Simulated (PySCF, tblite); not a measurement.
# C4H9F: bond homolysis, part 4 of 4

tblite 0.8.0 and PySCF 2.14.0. Atoms count from 0.

### 32 Bond homolysis: PBE-D3(BJ)/def2-TZVP

This step combines the energies above: geometries from PBE0-D3(BJ)/def2-SVP, zero-point and thermal terms from PBE0-D3(BJ)/def2-SVP.

What the job is given:

```
{"job": {"kind": "bd", "cap": 8, "geom": {"xc": "PBE0", "basis": "def2-SVP", "d3": "d3bj", "grid": 1}, "hess": 1, "level": {"xc": "PBE", "basis": "def2-TZVP", "d3": "d3bj"}}, "charge": 0, "multiplicity": 1}
C      1.249650     0.006140    -0.751469
C      0.152604    -0.089840     0.294162
C     -0.850280    -1.182317    -0.032908
C     -0.523170     1.248947     0.533489
F      0.768926    -0.452461     1.494525
H      0.836623     0.286671    -1.731484
H      1.991410     0.762265    -0.455689
H      1.763601    -0.960790    -0.852795
H     -1.382826    -0.960291    -0.969306
H     -1.589635    -1.273469     0.776039
H     -0.337931    -2.149115    -0.143530
H      0.219423     1.998132     0.844372
H     -1.020358     1.608032    -0.379489
H     -1.276900     1.158884     1.329219
```

Output (the driver's rows laid out field by field):

```text
homolysis bond by bond, PBE-D3(BJ)/def2-TZVP // PBE0-D3(BJ)/def2-SVP

row 1
  atoms                   1 4
  elements                C F
  length                  1.3972
  fragments               formula C4H9, charge 0, multiplicity 2, smiles C[C](C)C, kept yes, pieces 1, point_group C3v, largest_spin C 0.847; formula F, charge 0, multiplicity 2, smiles [F], kept yes, pieces 1
  electronic              499.5
  zero_kelvin             481.05
  enthalpy                487.29
  free_energy             438.08

row 2
  atoms                   0 1
  elements                C C
  length                  1.5186
  fragments               formula CH3, charge 0, multiplicity 2, smiles [CH3], kept yes, pieces 1, point_group D3h, largest_spin C 1.084; formula C3H6F, charge 0, multiplicity 2, smiles C[C](C)F, kept yes, pieces 1, point_group Cs, largest_spin C 0.81
  electronic              384.33
  zero_kelvin             352.81
  enthalpy                360.78
  free_energy             303.94

row 3
  atoms                   0 5
  elements                C H
  length                  1.0999
  fragments               formula C4H8F, charge 0, multiplicity 2, smiles [CH2]C(C)(C)F, kept yes, pieces 1, point_group Cs, faults imaginary_mode, largest_spin C 1.006; formula H, charge 0, multiplicity 2, smiles [H], kept yes, pieces 1
  electronic              449.66
  zero_kelvin             410.11
  enthalpy                417.39
  free_energy             376.73
```

Wall time 1.8 min (1 thread of Arm Neoverse N1, shared host).

Dissociation energies (kJ/mol, gas phase, 298 K for the thermal columns):

```tsv
bond	fragments	electronic	enthalpy	free energy
C1–F4	C[C](C)C + [F]	499.5	487.3	438.1
C0–C1	[CH3] + C[C](C)F	384.3	360.8	303.9
C0–H5	[CH2]C(C)(C)F + [H]	449.7	417.4	376.7
```

The driver flags rows whose values are rough: an imaginary mode (C0–H5).

### 33 Single point (C4H9F): PBE0-D3(BJ)/6-31G

Geometry: PBE0-D3(BJ)/def2-SVP.

Settings changed since step 32:

```diff
@@ -1,2 +1,2 @@
-{"job": {"kind": "bd", "cap": 8, "geom": {"xc": "PBE0", "basis": "def2-SVP", "d3": "d3bj", "grid": 1}, "hess": 1, "level": {"xc": "PBE", "basis": "def2-TZVP", "d3": "d3bj"}}, "charge": 0, "multiplicity": 1}
+{"job": {"kind": "sp", "xc": "PBE0", "basis": "6-31G", "d3": "d3bj", "grid": 2}, "charge": 0, "multiplicity": 1}
 C      1.249650     0.006140    -0.751469
```

Log:

```text
coarse grid: 11016 points
cycle   1  E = -257.3114489643  dE =  3.238e-01  |g| = 5.774e-01  |ddm| = 3.033e+00
cycle   2  E = -257.2794392948  dE =  3.201e-02  |g| = 7.505e-01  |ddm| = 1.239e+00
cycle   3  E = -257.3814132011  dE = -1.020e-01  |g| = 7.213e-02  |ddm| = 7.076e-01
cycle   4  E = -257.3825525926  dE = -1.139e-03  |g| = 1.619e-02  |ddm| = 7.635e-02
cycle   5  E = -257.3826110950  dE = -5.850e-05  |g| = 8.246e-04  |ddm| = 1.830e-02
cycle   6  E = -257.3826112064  dE = -1.114e-07  |g| = 5.487e-04  |ddm| = 1.644e-03
final grid: 104784 points
cycle   7  E = -257.3545398324  dE = -2.049e-05  |g| = 8.466e-03  |ddm| = 1.906e-02
cycle   8  E = -257.3545293937  dE =  1.044e-05  |g| = 1.134e-02  |ddm| = 1.784e-02
cycle   9  E = -257.3545566388  dE = -2.725e-05  |g| = 9.827e-04  |ddm| = 1.015e-02
cycle  10  E = -257.3545568281  dE = -1.893e-07  |g| = 7.326e-05  |ddm| = 9.089e-04
cycle  11  E = -257.3545568292  dE = -1.113e-09  |g| = 1.124e-05  |ddm| = 8.398e-05
converged SCF energy = -257.3545568292
```

Run time: 3.4 s. Hardware: 1 thread of Arm Neoverse N1, shared host.

### 34 Single point (C₄H₉ radical): PBE0-D3(BJ)/6-31G

Geometry: PBE0-D3(BJ)/def2-SVP.

What the job is given:

```
{"job": {"kind": "sp", "xc": "PBE0", "basis": "6-31G", "d3": "d3bj", "grid": 2}, "charge": 0, "multiplicity": 2}
C      1.265659     0.013994    -0.781165
C      0.022686    -0.013915     0.039241
C     -0.872047    -1.201102    -0.054738
C     -0.537954     1.271968     0.539983
H      1.057835     0.283840    -1.839234
H      1.987867     0.757441    -0.406837
H      1.763819    -0.968881    -0.803741
H     -1.509548    -1.169022    -0.964699
H     -1.559522    -1.265365     0.804197
H     -0.300490    -2.141821    -0.109248
H      0.253759     1.962262     0.873501
H     -1.110317     1.808982    -0.247154
H     -1.235076     1.116487     1.379257
```

Log:

```text
coarse grid: 9928 points
cycle   1  E = -157.5603000902  dE =  1.370e-01  |g| = 2.565e-01  |ddm| = 2.110e+00
cycle   2  E = -157.5600696274  dE =  2.305e-04  |g| = 2.670e-01  |ddm| = 5.671e-01
cycle   3  E = -157.6004299247  dE = -4.036e-02  |g| = 1.382e-02  |ddm| = 3.230e-01
cycle   4  E = -157.6005927133  dE = -1.628e-04  |g| = 9.709e-03  |ddm| = 3.154e-02
cycle   5  E = -157.6006503911  dE = -5.768e-05  |g| = 1.986e-03  |ddm| = 1.535e-02
cycle   6  E = -157.6006548133  dE = -4.422e-06  |g| = 4.879e-04  |ddm| = 4.626e-03
final grid: 93184 points
cycle   7  E = -157.5650505208  dE = -1.119e-05  |g| = 4.503e-03  |ddm| = 1.167e-02
cycle   8  E = -157.5650491083  dE =  1.413e-06  |g| = 4.824e-03  |ddm| = 9.494e-03
cycle   9  E = -157.5650618916  dE = -1.278e-05  |g| = 1.218e-04  |ddm| = 4.965e-03
cycle  10  E = -157.5650619012  dE = -9.562e-09  |g| = 7.909e-05  |ddm| = 2.664e-04
converged SCF energy = -157.5650619012
```

Wall time 3.5 s (1 thread of Arm Neoverse N1, shared host).

### 35 Single point (F radical): PBE0-D3(BJ)/6-31G

Geometry: atom.

What the job is given:

```
{"job": {"kind": "sp", "xc": "PBE0", "basis": "6-31G", "d3": "d3bj", "grid": 2}, "charge": 0, "multiplicity": 2}
F      0.000000     0.000000     0.000000
```

Log:

```text
coarse grid: 1088 points
cycle   1  E = -99.6154693843  dE = -1.182e-01  |g| = 5.819e-02  |ddm| = 6.291e-01
cycle   2  E = -99.6167223242  dE = -1.253e-03  |g| = 3.092e-02  |ddm| = 5.663e-02
cycle   3  E = -99.6170207642  dE = -2.984e-04  |g| = 8.774e-03  |ddm| = 2.157e-02
cycle   4  E = -99.6170506173  dE = -2.985e-05  |g| = 5.378e-04  |ddm| = 6.550e-03
cycle   5  E = -99.6170508642  dE = -2.469e-07  |g| = 6.894e-05  |ddm| = 7.526e-04
final grid: 11608 points
cycle   6  E = -99.6224438178  dE = -1.494e-06  |g| = 3.189e-04  |ddm| = 1.654e-03
cycle   7  E = -99.6224438477  dE = -2.994e-08  |g| = 2.294e-04  |ddm| = 3.222e-04
cycle   8  E = -99.6224438641  dE = -1.637e-08  |g| = 2.878e-05  |ddm| = 1.360e-04
cycle   9  E = -99.6224438646  dE = -5.378e-10  |g| = 2.402e-06  |ddm| = 3.211e-05
converged SCF energy = -99.6224438646
```

Wall time 0.16 s (1 thread of Arm Neoverse N1, shared host).

### 36 Single point (CH₃ radical): PBE0-D3(BJ)/6-31G

Geometry: PBE0-D3(BJ)/def2-SVP.

What the job is given:

```
{"job": {"kind": "sp", "xc": "PBE0", "basis": "6-31G", "d3": "d3bj", "grid": 2}, "charge": 0, "multiplicity": 2}
C      1.465680     0.025893    -0.959465
H      0.727361     0.307486    -1.710832
H      1.957902     0.795078    -0.363572
H      1.711193    -1.024965    -0.803222
```

Log:

```text
coarse grid: 2952 points
cycle   1  E = -39.7749116506  dE = -1.874e-01  |g| = 1.088e-01  |ddm| = 1.048e+00
cycle   2  E = -39.7775126925  dE = -2.601e-03  |g| = 9.209e-02  |ddm| = 1.790e-01
cycle   3  E = -39.7823562185  dE = -4.844e-03  |g| = 7.754e-03  |ddm| = 8.097e-02
cycle   4  E = -39.7824389759  dE = -8.276e-05  |g| = 1.676e-03  |ddm| = 1.604e-02
cycle   5  E = -39.7824440940  dE = -5.118e-06  |g| = 1.168e-04  |ddm| = 4.781e-03
final grid: 27328 points
cycle   6  E = -39.7737927860  dE = -2.466e-06  |g| = 2.155e-03  |ddm| = 4.395e-03
cycle   7  E = -39.7737932585  dE = -4.725e-07  |g| = 1.987e-03  |ddm| = 3.566e-03
cycle   8  E = -39.7737954645  dE = -2.206e-06  |g| = 2.493e-05  |ddm| = 1.629e-03
cycle   9  E = -39.7737954654  dE = -8.572e-10  |g| = 5.926e-06  |ddm| = 4.795e-05
converged SCF energy = -39.7737954654
```

Wall time 0.43 s (1 thread of Arm Neoverse N1, shared host).

### 37 Single point (C3H6F radical): PBE0-D3(BJ)/6-31G

Geometry: PBE0-D3(BJ)/def2-SVP.

What the job is given:

```
{"job": {"kind": "sp", "xc": "PBE0", "basis": "6-31G", "d3": "d3bj", "grid": 2}, "charge": 0, "multiplicity": 2}
C     -0.059423    -0.099230     0.543541
C     -0.802715    -1.242586    -0.032743
C     -0.546624     1.298557     0.521259
F      0.627372    -0.410241     1.661984
H     -1.194224    -0.988740    -1.028157
H     -1.664735    -1.536698     0.601561
H     -0.152447    -2.125958    -0.126353
H      0.263811     1.996284     0.782670
H     -0.929079     1.563171    -0.474825
H     -1.366999     1.462723     1.250611
```

Log:

```text
coarse grid: 8064 points
cycle   1  E = -217.3989048651  dE =  2.972e-01  |g| = 3.387e-01  |ddm| = 1.961e+00
cycle   2  E = -217.3762055889  dE =  2.270e-02  |g| = 4.524e-01  |ddm| = 6.677e-01
cycle   3  E = -217.4473284197  dE = -7.112e-02  |g| = 5.060e-02  |ddm| = 3.826e-01
cycle   4  E = -217.4484368193  dE = -1.108e-03  |g| = 1.504e-02  |ddm| = 5.846e-02
cycle   5  E = -217.4485820248  dE = -1.452e-04  |g| = 2.386e-03  |ddm| = 2.225e-02
cycle   6  E = -217.4485877563  dE = -5.731e-06  |g| = 1.249e-03  |ddm| = 5.242e-03
final grid: 77464 points
cycle   7  E = -217.4285698480  dE = -1.020e-05  |g| = 4.573e-03  |ddm| = 9.331e-03
cycle   8  E = -217.4285647263  dE =  5.122e-06  |g| = 6.005e-03  |ddm| = 8.595e-03
cycle   9  E = -217.4285794036  dE = -1.468e-05  |g| = 6.096e-04  |ddm| = 4.956e-03
cycle  10  E = -217.4285795531  dE = -1.495e-07  |g| = 8.257e-05  |ddm| = 4.928e-04
cycle  11  E = -217.4285795607  dE = -7.564e-09  |g| = 2.241e-05  |ddm| = 1.762e-04
converged SCF energy = -217.4285795607
```

Run time: 2.9 s. Hardware: 1 thread of Arm Neoverse N1, shared host.

### 38 Single point (C₄H₈F radical): PBE0-D3(BJ)/6-31G

Geometry: PBE0-D3(BJ)/def2-SVP.

What the job is given:

```
{"job": {"kind": "sp", "xc": "PBE0", "basis": "6-31G", "d3": "d3bj", "grid": 2}, "charge": 0, "multiplicity": 2}
C      1.319460    -0.081389    -0.573628
C      0.180189    -0.108194     0.387255
C     -0.836396    -1.186227     0.026603
C     -0.477680     1.261361     0.520159
F      0.689226    -0.436025     1.642014
H      2.329252    -0.284891    -0.214710
H      1.148046     0.143908    -1.627926
H     -1.270038    -0.999894    -0.966603
H     -1.648361    -1.200271     0.769293
H     -0.350488    -2.172133     0.017556
H      0.263055     2.004695     0.847261
H     -0.900589     1.587585    -0.441124
H     -1.286602     1.218427     1.265095
```

Log:

```text
coarse grid: 10392 points
cycle   1  E = -256.6432630857  dE =  3.400e-01  |g| = 3.903e-01  |ddm| = 2.153e+00
cycle   2  E = -256.6138680004  dE =  2.940e-02  |g| = 5.180e-01  |ddm| = 8.300e-01
cycle   3  E = -256.7081347084  dE = -9.427e-02  |g| = 4.801e-02  |ddm| = 4.711e-01
cycle   4  E = -256.7091956615  dE = -1.061e-03  |g| = 1.531e-02  |ddm| = 5.810e-02
cycle   5  E = -256.7093357745  dE = -1.401e-04  |g| = 3.147e-03  |ddm| = 2.128e-02
cycle   6  E = -256.7093430467  dE = -7.272e-06  |g| = 1.842e-03  |ddm| = 5.475e-03
final grid: 99416 points
cycle   7  E = -256.6816671719  dE = -1.861e-05  |g| = 5.766e-03  |ddm| = 1.253e-02
cycle   8  E = -256.6816584832  dE =  8.689e-06  |g| = 7.565e-03  |ddm| = 1.192e-02
cycle   9  E = -256.6816830692  dE = -2.459e-05  |g| = 6.593e-04  |ddm| = 6.655e-03
cycle  10  E = -256.6816832430  dE = -1.738e-07  |g| = 1.208e-04  |ddm| = 6.298e-04
cycle  11  E = -256.6816832587  dE = -1.569e-08  |g| = 4.404e-05  |ddm| = 2.349e-04
cycle  12  E = -256.6816832603  dE = -1.587e-09  |g| = 1.986e-05  |ddm| = 8.250e-05
converged SCF energy = -256.6816832603
```

Run time: 5.5 s. Hardware: 1 thread of Arm Neoverse N1, shared host.

### 39 Single point (H radical): PBE0-D3(BJ)/6-31G

Geometry: atom.

What the job is given:

```
{"job": {"kind": "sp", "xc": "PBE0", "basis": "6-31G", "d3": "d3bj", "grid": 2}, "charge": 0, "multiplicity": 2}
H      0.000000     0.000000     0.000000
```

Log:

```text
coarse grid: 624 points
cycle   1  E = -0.4967430158  dE = -7.963e-02  |g| = 4.895e-02  |ddm| = 4.907e-01
cycle   2  E = -0.4992046300  dE = -2.462e-03  |g| = 4.175e-03  |ddm| = 9.071e-02
cycle   3  E = -0.4992224618  dE = -1.783e-05  |g| = 4.030e-05  |ddm| = 8.337e-03
cycle   4  E = -0.4992224631  dE = -1.327e-09  |g| = 1.806e-05  |ddm| = 4.391e-05
final grid: 5376 points
cycle   5  E = -0.4991578047  dE = -8.288e-09  |g| = 6.828e-06  |ddm| = 1.648e-04
converged SCF energy = -0.4991578047
```

It took 0.06 s on 1 thread of Arm Neoverse N1, shared host.

### 40 Bond homolysis: PBE0-D3(BJ)/6-31G

This step combines the energies above: geometries from PBE0-D3(BJ)/def2-SVP, zero-point and thermal terms from PBE0-D3(BJ)/def2-SVP.

What the job is given:

```
{"job": {"kind": "bd", "cap": 8, "geom": {"xc": "PBE0", "basis": "def2-SVP", "d3": "d3bj", "grid": 1}, "hess": 1, "level": {"xc": "PBE0", "basis": "6-31G", "d3": "d3bj"}}, "charge": 0, "multiplicity": 1}
C      1.249650     0.006140    -0.751469
C      0.152604    -0.089840     0.294162
C     -0.850280    -1.182317    -0.032908
C     -0.523170     1.248947     0.533489
F      0.768926    -0.452461     1.494525
H      0.836623     0.286671    -1.731484
H      1.991410     0.762265    -0.455689
H      1.763601    -0.960790    -0.852795
H     -1.382826    -0.960291    -0.969306
H     -1.589635    -1.273469     0.776039
H     -0.337931    -2.149115    -0.143530
H      0.219423     1.998132     0.844372
H     -1.020358     1.608032    -0.379489
H     -1.276900     1.158884     1.329219
```

Output (the driver's rows laid out field by field):

```text
homolysis bond by bond, PBE0-D3(BJ)/6-31G // PBE0-D3(BJ)/def2-SVP

row 1
  atoms                   1 4
  elements                C F
  length                  1.3972
  fragments               formula C4H9, charge 0, multiplicity 2, smiles C[C](C)C, kept yes, pieces 1, point_group C3v, largest_spin C 0.896; formula F, charge 0, multiplicity 2, smiles [F], kept yes, pieces 1
  electronic              438.59
  zero_kelvin             420.14
  enthalpy                426.39
  free_energy             377.17

row 2
  atoms                   0 1
  elements                C C
  length                  1.5186
  fragments               formula CH3, charge 0, multiplicity 2, smiles [CH3], kept yes, pieces 1, point_group D3h, largest_spin C 1.105; formula C3H6F, charge 0, multiplicity 2, smiles C[C](C)F, kept yes, pieces 1, point_group Cs, largest_spin C 0.852
  electronic              399.55
  zero_kelvin             368.03
  enthalpy                375.99
  free_energy             319.16

row 3
  atoms                   0 5
  elements                C H
  length                  1.0999
  fragments               formula C4H8F, charge 0, multiplicity 2, smiles [CH2]C(C)(C)F, kept yes, pieces 1, point_group Cs, faults imaginary_mode, largest_spin C 1.04; formula H, charge 0, multiplicity 2, smiles [H], kept yes, pieces 1
  electronic              456.09
  zero_kelvin             416.55
  enthalpy                423.82
  free_energy             383.16
```

Run time: 17 s. Hardware: 1 thread of Arm Neoverse N1, shared host.

Dissociation energies (kJ/mol, gas phase, 298 K for the thermal columns):

```tsv
bond	fragments	electronic	enthalpy	free energy
C1–F4	C[C](C)C + [F]	438.6	426.4	377.2
C0–C1	[CH3] + C[C](C)F	399.6	376.0	319.2
C0–H5	[CH2]C(C)(C)F + [H]	456.1	423.8	383.2
```

The driver flags rows whose values are rough: an imaginary mode (C0–H5).

### 41 Results

The summary covers parts 1 to 4.

```
                                        quantity                 value
       strongest single infrared mode (GFN2-xTB)  1201 cm⁻¹, 99 km/mol
                    zero-point energy (GFN2-xTB)         76.2 kcal/mol
                                     point group                   C3v
            rotational constants (main isotopes)  4.75, 4.75, 4.54 GHz
    bond enthalpy (ΔH), C1–F4 (M06-2X/def2-TZVP)          486.9 kJ/mol
    bond enthalpy (ΔH), C0–C1 (M06-2X/def2-TZVP)          377.2 kJ/mol
    bond enthalpy (ΔH), C0–H5 (M06-2X/def2-TZVP)          428.3 kJ/mol
bond enthalpy (ΔH), C1–F4 (PBE-D3(BJ)/def2-TZVP)          487.3 kJ/mol
bond enthalpy (ΔH), C0–C1 (PBE-D3(BJ)/def2-TZVP)          360.8 kJ/mol
   bond enthalpy (ΔH), C1–F4 (PBE0-D3(BJ)/6-31G)          426.4 kJ/mol
   bond enthalpy (ΔH), C0–C1 (PBE0-D3(BJ)/6-31G)          376.0 kJ/mol
```

In words: No mode is imaginary among the 36: a minimum at this level. The strongest single mode, at 1201 cm⁻¹, is spread over many atoms; the largest shares are those of C1. GFN2-xTB is a fitted tight-binding method: band positions and strengths are rough. Its intensities can rank the bands wrongly. The optimisation took 3 steps and gained 0.031 eV; among the close pairs (by a distance rule), C0–H5 changed most, from 1.086 to 1.100 Å (PBE0/def2-SVP). At M06-2X/def2-TZVP the bond enthalpy (ΔH) runs from 377.2 kJ/mol (C0–C1) to 486.9 kJ/mol (C1–F4). The driver flags rows whose values are rough: an imaginary mode (C0–H5). At PBE-D3(BJ)/def2-TZVP the bond enthalpy (ΔH) runs from 360.8 kJ/mol (C0–C1) to 487.3 kJ/mol (C1–F4). At PBE0-D3(BJ)/6-31G the bond enthalpy (ΔH) runs from 376.0 kJ/mol (C0–C1) to 426.4 kJ/mol (C1–F4).
